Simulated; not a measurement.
A run for the program: R-CCSD(T)/aug-cc-pV(D+d)Z on SiH4 (SMILES [SiH4]) with ghost functions, monomers drawn apart or pushed together. Files ending in .json are basis or fitting sets from the Basis Set Exchange.

Input:
```yaml
crystal:
  periodic: [false, false, false]
  atoms:
    - {symbol: Si, position_ang: [0.04874445, 0.00566945, 0.02378797]}
    - {symbol: H, position_ang: [0.53973453, -1.38819971, 0.05790655]}
    - {symbol: H, position_ang: [0.06935450, 0.50378241, -1.37126734]}
    - {symbol: H, position_ang: [0.92632966, 0.86328202, 0.85211315]}
    - {symbol: H, position_ang: [-1.33320496, 0.06924721, 0.54633631]}
basis:
  gaussian:
    orbitals: aug-cc-pV_D+d_Z.json
    ghost_atoms:
      - {symbol: Si, position_ang: [0.14805797, 1.00032953, 5.50071393]}
      - {symbol: Cl, position_ang: [0.03490959, -1.01740981, 5.05914624]}
      - {symbol: H, position_ang: [-0.84880375, 1.71402305, 4.68085524]}
      - {symbol: H, position_ang: [1.51083048, 1.47066855, 5.18923868]}
      - {symbol: H, position_ang: [-0.14368658, 1.17150135, 6.93740381]}
magnetization: {spin_polarized: false}
correlation: {method: ccsd_t, electrons: outside_noble_gas}
scf: {lower_state_search: off}
```

It printed:

```
Functional definition: HF
[...]
these checks for a lower state are left out or cut short: stability, starts, cluster_reference, orbital_swaps, neighbouring_geometries, increment
integrals: 0.41 GiB planned
1289 factors; integrals over basis functions are off by at most 1.8e-3 eV
mean field: 0.33 GiB planned
mean field evaluation 1: about -7924.6878 eV, gradient 9.7e0 eV
mean field evaluation 2: about -7924.6870 eV, gradient 9.7e0 eV
mean field evaluation 4: about -7925.3247 eV, gradient 3.2e-1 eV
mean field evaluation 8: about -7925.3257 eV, gradient 1.1e-5 eV
mean field -7925.32574664 eV, -291.2503492104 hartree, gradient 8.0e-7 eV, S^2 0.000000; 0 other end points of the search recorded, 0 dependent functions left out
5 core orbitals not correlated
reference -7925.32574664 eV, -291.2503492104 hartree; 4, 4 occupied and 150, 150 virtual orbitals, 1289 factors
second order -3.30829493 eV of doubles, -0.00000000 eV of singles
coupled cluster: 1.16 GiB planned
cycle   1  -3.94939740 eV  change   -6.4e-1 eV  update   5.6e-2
cycle   2  -4.17416471 eV  change   -2.2e-1 eV  update   1.9e-2
cycle   3  -4.17809393 eV  change   -3.9e-3 eV  update   4.2e-3
cycle   4  -4.17696510 eV  change    1.1e-3 eV  update   1.4e-3
cycle   5  -4.17676907 eV  change    2.0e-4 eV  update   4.0e-4
cycle   6  -4.17672536 eV  change    4.4e-5 eV  update   8.3e-5
cycle   7  -4.17673035 eV  change   -5.0e-6 eV  update   2.2e-5
cycle   8  -4.17673515 eV  change   -4.8e-6 eV  update   6.2e-6
perturbative correction -0.07883834 eV, -0.0028972555 hartree
Total energy: -7929.58132014 eV, -291.4067386517 hartree
Checks for a lower state left out: stability, starts, cluster_reference, orbital_swaps, neighbouring_geometries, increment
```

The calculation finished and met its thresholds.

Cost: very roughly 10 core-seconds.
